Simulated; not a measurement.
Born–Oppenheimer molecular dynamics of CH2O2 + CH3F (10 atoms, charge 0, multiplicity 1). It starts from a relaxed structure.

Theory: RKS PBE0/6-31G.

```
ensemble                      : NVE (velocity Verlet)
time step                     : 0.5 fs
steps asked                   : 150
starting velocities drawn for : 300 K
masses                        : H 10 u
seed                          : 616203
```

Frames 0.5 fs apart, positions in Å.

Velocities at 65.0 fs (Å/ps):

```
C 1.19 3.42 1.45
F -0.21 0.38 -2.44
H -7.00 1.61 1.28
H 2.79 -4.66 1.15
H 3.19 -1.60 3.70
O -4.77 -0.64 1.57
C 2.67 5.79 -3.25
O 0.52 -1.33 -0.95
H -1.37 -0.83 0.76
H 4.96 -3.15 -1.10
```

```xyz
10
Properties=species:S:1:pos:R:3 time_fs=65.0 energy_less_start_eV=0.162 T=144
C -0.200 0.221 -1.732
F 1.179 0.089 -1.165
H -0.837 0.218 -0.870
H -0.295 -0.571 -2.430
H -0.168 1.190 -2.269
O 1.015 -0.224 1.625
C -0.310 -0.263 1.975
O -1.276 -0.098 1.231
H 1.224 -0.174 0.667
H -0.334 -0.421 3.040
10
Properties=species:S:1:pos:R:3 time_fs=65.5 energy_less_start_eV=0.149 T=156
C -0.199 0.223 -1.731
F 1.178 0.089 -1.166
H -0.841 0.219 -0.869
H -0.293 -0.573 -2.430
H -0.166 1.189 -2.267
O 1.012 -0.224 1.625
C -0.309 -0.260 1.973
O -1.276 -0.099 1.231
H 1.224 -0.174 0.668
H -0.331 -0.423 3.039
10
Properties=species:S:1:pos:R:3 time_fs=66.0 energy_less_start_eV=0.136 T=169
C -0.198 0.225 -1.730
F 1.178 0.089 -1.167
H -0.844 0.219 -0.869
H -0.292 -0.576 -2.429
H -0.165 1.188 -2.265
O 1.010 -0.225 1.626
C -0.307 -0.257 1.972
O -1.276 -0.100 1.230
H 1.223 -0.175 0.668
H -0.329 -0.424 3.039
10
Properties=species:S:1:pos:R:3 time_fs=66.5 energy_less_start_eV=0.125 T=180
C -0.196 0.228 -1.729
F 1.178 0.089 -1.169
H -0.848 0.220 -0.868
H -0.291 -0.579 -2.429
H -0.163 1.187 -2.263
O 1.007 -0.225 1.627
C -0.305 -0.254 1.970
O -1.275 -0.101 1.230
H 1.222 -0.175 0.668
H -0.327 -0.426 3.039
10
Properties=species:S:1:pos:R:3 time_fs=67.0 energy_less_start_eV=0.116 T=188
C -0.194 0.230 -1.728
F 1.177 0.089 -1.170
H -0.852 0.221 -0.867
H -0.290 -0.582 -2.429
H -0.162 1.186 -2.261
O 1.004 -0.226 1.628
C -0.303 -0.251 1.968
O -1.275 -0.101 1.229
H 1.221 -0.175 0.668
H -0.324 -0.427 3.039
10
Properties=species:S:1:pos:R:3 time_fs=67.5 energy_less_start_eV=0.110 T=194
C -0.192 0.233 -1.728
F 1.177 0.089 -1.171
H -0.856 0.222 -0.867
H -0.289 -0.585 -2.428
H -0.161 1.185 -2.259
O 1.002 -0.226 1.629
C -0.301 -0.247 1.966
O -1.275 -0.102 1.229
H 1.220 -0.175 0.668
H -0.322 -0.429 3.038
10
Properties=species:S:1:pos:R:3 time_fs=68.0 energy_less_start_eV=0.107 T=197
C -0.189 0.235 -1.727
F 1.177 0.090 -1.172
H -0.860 0.222 -0.866
H -0.288 -0.588 -2.428
H -0.160 1.184 -2.256
O 0.999 -0.227 1.630
C -0.299 -0.244 1.964
O -1.274 -0.103 1.228
H 1.219 -0.175 0.668
H -0.321 -0.431 3.038
10
Properties=species:S:1:pos:R:3 time_fs=68.5 energy_less_start_eV=0.108 T=195
C -0.187 0.238 -1.726
F 1.176 0.090 -1.173
H -0.865 0.223 -0.865
H -0.287 -0.591 -2.428
H -0.158 1.183 -2.254
O 0.997 -0.227 1.631
C -0.297 -0.241 1.962
O -1.274 -0.103 1.228
H 1.218 -0.175 0.668
H -0.319 -0.432 3.038
10
Properties=species:S:1:pos:R:3 time_fs=69.0 energy_less_start_eV=0.113 T=191
C -0.184 0.241 -1.725
F 1.175 0.090 -1.175
H -0.869 0.223 -0.865
H -0.286 -0.594 -2.428
H -0.157 1.182 -2.252
O 0.995 -0.228 1.631
C -0.295 -0.238 1.960
O -1.274 -0.104 1.228
H 1.217 -0.175 0.667
H -0.317 -0.434 3.038
10
Properties=species:S:1:pos:R:3 time_fs=69.5 energy_less_start_eV=0.122 T=183
C -0.180 0.244 -1.724
F 1.175 0.090 -1.176
H -0.873 0.224 -0.865
H -0.286 -0.597 -2.427
H -0.156 1.181 -2.250
O 0.992 -0.228 1.632
C -0.293 -0.235 1.959
O -1.273 -0.105 1.227
H 1.216 -0.175 0.667
H -0.316 -0.435 3.038
10
Properties=species:S:1:pos:R:3 time_fs=70.0 energy_less_start_eV=0.133 T=172
C -0.177 0.246 -1.723
F 1.174 0.090 -1.177
H -0.877 0.225 -0.864
H -0.285 -0.601 -2.427
H -0.155 1.180 -2.248
O 0.990 -0.229 1.632
C -0.291 -0.233 1.958
O -1.273 -0.106 1.227
H 1.214 -0.175 0.667
H -0.314 -0.437 3.038
10
Properties=species:S:1:pos:R:3 time_fs=70.5 energy_less_start_eV=0.146 T=159
C -0.174 0.248 -1.721
F 1.174 0.090 -1.178
H -0.881 0.225 -0.864
H -0.285 -0.603 -2.426
H -0.155 1.179 -2.246
O 0.988 -0.229 1.633
C -0.289 -0.230 1.956
O -1.272 -0.106 1.226
H 1.213 -0.175 0.666
H -0.313 -0.438 3.038
```

Of the whole run (75 fs, mean temperature of the second half 138 K): The conserved energy stayed within 0.059 meV per atom of its start (net change 0.049 meV per atom), so the integration is sound. The temperature averaged 0.46 of the 300 K drawn at the start: a run that starts near a minimum puts about half its kinetic energy into the potential. A run of 0.075 ps of so small a system gives no equilibrium averages. Limits of this set-up: no polarisation functions.

Time of the run: 6.9 min on 1 thread of AMD EPYC 7R43 64-Core Processor (Zen 3), with other jobs on the host, peak memory 0.11 GiB.
